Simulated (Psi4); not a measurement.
# S2F2 (Difluorodisulfane): MN15/6-31G(d) (spherical functions, sweep point 3)

Aim: the energy change on altering one bond length of S2F2 (Difluorodisulfane) at MN15/6-31G* (spherical functions, sweep point 3), from 2 runs. 

Program for the calculation: Psi4 1.11.

**1. The structure to begin with**

S2F2: 4 atoms, total charge 0, spin state singlet. SMILES: `FSSF`. The coordinates come from a PBE0-D4/def2-TZVP relaxation.

Bond lengths: F1–S2 1.631 Å, S2–S3 1.890 Å, S3–F4 1.631 Å. Angles: F1–S2–S3 108.6°, S2–S3–F4 108.6°.

**2. The energy at MN15/6-31G(d) (spherical functions, sweep point 3)**

The input, input.inp:

```
memory 1600 MB

molecule {
  0 1
  F     -1.783750    -0.199930    -0.621590
  S     -0.467670     0.764150    -0.632370
  S      1.044990    -0.276390    -0.184720
  F      1.206410    -0.287820     1.438680
  symmetry c1
}

set {
  reference            rks
  puream               true
  scf_type             pk
  dft_radial_points    99
  dft_spherical_points 590
}

e, wfn = energy('mn15/6-31G*', return_wfn=True)
```

The run is started by

```sh
$ psi4 input.inp input.out -n 1
```

input.out:

```text
[...]
  Running in c1 symmetry.
[...]
  Nuclear repulsion =  230.128319113788450
[...]
  Multiplicity = 1
[...]
  Nalpha       = 25
  Nbeta        = 25
[...]
    Number of basis functions: 64
[...]
   @RKS iter   1:  -995.46627874789283   -3.07977e-02   6.49765e-03 ADIIS/DIIS
[...]
   @RKS iter   8:  -995.52427654591224   -1.94216e-08   5.33266e-07 DIIS
[...]
    Orbital Energies [Eh]
    ---------------------
    Doubly Occupied:
       1A    -87.912194     2A    -87.912117     3A    -24.305281
       4A    -24.305273     5A     -7.805723     6A     -7.805581
       7A     -6.009976     8A     -6.009755     9A     -5.999968
      10A     -5.999473    11A     -5.989064    12A     -5.989060
      13A     -1.242088    14A     -1.236685    15A     -0.894318
      16A     -0.699589    17A     -0.584851    18A     -0.534467
      19A     -0.530257    20A     -0.500113    21A     -0.499691
      22A     -0.470702    23A     -0.393169    24A     -0.337384
      25A     -0.328727
[...]
  @RKS Final Energy:  -995.52427654591224
   => Energetics <=
    Nuclear Repulsion Energy =            230.1283191137884501
    One-Electron Energy =               -1836.3922365555515626
    Two-Electron Energy =                 651.8092896603232020
    DFT Exchange-Correlation Energy =     -41.0696487644723192
    Empirical Dispersion Energy =           0.0000000000000000
    VV10 Nonlocal Energy =                  0.0000000000000000
    Total Energy =                       -995.5242765459122438
[...]
 Multipole Moments:
 ------------------------------------------------------------------------------------
     Multipole            Electronic (a.u.)      Nuclear  (a.u.)        Total (a.u.)
 ------------------------------------------------------------------------------------
 L = 1.  Multiply by 2.5417464519 to convert [e a0] to [Debye]
 Dipole X            :         -0.4099838            0.6946095            0.2846256
 Dipole Y            :         -0.3463862            0.5868381            0.2404520
 Dipole Z            :          0.5802747           -0.9830746           -0.4027999
 Magnitude           :                                                    0.5487045
[...]
```

It took 13 s on 1 thread of Intel Xeon Platinum 8259CL at 2.50GHz (Skylake/Cascade Lake), shared host; peak memory 1 GiB.

**3. The distorted shape**

The input, calc.dat:

```
memory 1600 MB

molecule {
  0 1
  F     -2.836604    -0.971187    -0.612966
  S     -0.467670     0.764150    -0.632370
  S      1.044990    -0.276390    -0.184720
  F      1.206410    -0.287820     1.438680
  units angstrom
  symmetry c1
}

set globals {
  puream               true
  scf_type             pk
  dft_radial_points    99
  dft_spherical_points 590
}

e_tot = energy("mn15/6-31G*")
print_variables()
```

The run is started by

```sh
$ psi4 calc.dat calc.out -n 1
```

calc.out:

```text
[...]
  Running in c1 symmetry.
[...]
  Nuclear repulsion =  199.515548946766842
[...]
  Multiplicity = 1
[...]
  Nalpha       = 25
  Nbeta        = 25
[...]
    Number of basis functions: 64
[...]
   @RKS iter   1:  -995.07020133870594   -1.02083e-01   1.18582e-02 DIIS/ADIIS
[...]
   @RKS iter  15:  -995.38844851554779   -6.15228e-09   1.20057e-07 DIIS
[...]
    Orbital Energies [Eh]
    ---------------------
    Doubly Occupied:
       1A    -87.990284     2A    -87.916596     3A    -24.358526
       4A    -24.181019     5A     -7.879183     6A     -7.814825
       7A     -6.082235     8A     -6.071296     9A     -6.067076
      10A     -6.014555    11A     -6.012086    12A     -5.999303
      13A     -1.289748    14A     -1.032767    15A     -0.940001
      16A     -0.727484    17A     -0.586622    18A     -0.562746
      19A     -0.560982    20A     -0.455702    21A     -0.435227
      22A     -0.385912    23A     -0.331638    24A     -0.330842
      25A     -0.306039
[...]
  @RKS Final Energy:  -995.38844851554779
   => Energetics <=
    Nuclear Repulsion Energy =            199.5155489467668417
    One-Electron Energy =               -1774.8978309498420458
    Two-Electron Energy =                 620.9716277948566585
    DFT Exchange-Correlation Energy =     -40.9777943073291908
    Empirical Dispersion Energy =           0.0000000000000000
    VV10 Nonlocal Energy =                  0.0000000000000000
    Total Energy =                       -995.3884485155477932
[...]
 Multipole Moments:
 ------------------------------------------------------------------------------------
     Multipole            Electronic (a.u.)      Nuclear  (a.u.)        Total (a.u.)
 ------------------------------------------------------------------------------------
 L = 1.  Multiply by 2.5417464519 to convert [e a0] to [Debye]
 Dipole X            :          0.7574000            1.3279754            2.0853755
 Dipole Y            :         -0.2959855            1.0508036            0.7548181
 Dipole Z            :          0.8201098           -0.9882625           -0.1681528
 Magnitude           :                                                    2.2241440
[...]
```

It took 17 s on 1 thread of Intel Xeon Platinum 8259CL at 2.50GHz (Skylake/Cascade Lake), shared host; peak memory 0.97 GiB.

**4. Summary of results**

Level: MN15/6-31G* (spherical functions, sweep point 3).

| quantity | value |
| --- | --- |
| first shape: total energy | -995.52428 Eh |
| first shape: dipole moment | 1.39 D |
| first shape: HOMO energy | -8.95 eV |
| first shape: LUMO energy | -0.39 eV |
| first shape: HOMO–LUMO gap | 8.56 eV |
| distorted shape: total energy | -995.38845 Eh |
| distorted shape: dipole moment | 5.65 D |
| distorted shape: HOMO energy | -8.33 eV |
| distorted shape: LUMO energy | -5.16 eV |
| distorted shape: HOMO–LUMO gap | 3.16 eV |
| energy change with the F1–S2 bond stretched from 1.631 to 2.937 Å | 3.696 eV |

What this shows: One bond (distorted shape) is far stretched, which a spin-restricted single reference describes badly; a broken-symmetry solution may lie lower. With the F1–S2 bond stretched from 1.631 to 2.937 Å the energy rises by 3.70 eV (85 kcal/mol). The first shape isn't relaxed at this level, so the change isn't measured from a minimum. A restricted reference can't describe the breaking bond well at this length.
